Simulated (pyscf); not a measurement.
Single points on ωB97X-D3(BJ)/def2-SVP structures (PySCF, gas phase).

### Question
Estimate the classical barrier height and the reaction energy of F–C(F)(F)–O–Si(F)(F)–F + F atom (F•) → •O–Si(F)(F)–F + tetrafluoromethane (F–C(F)(F)–F) at ωB97M-D3(BJ)/def2-TZVP. The step runs on the doublet surface, breaks C–O and forms C–F; take the separated reactants as zero.

### Answer
ΔE‡ = 81.8 kcal/mol, ΔE = -12.2 kcal/mol. Zero-point energy shifts the barrier by -0.9 kcal/mol. It is a substitution at C, with an imaginary mode of 2713i cm⁻¹. This is the saddle that the search found; another between the same sides may lie lower. The angle at the attacked C is 166°. Left out: the spin-orbit lowering of F.
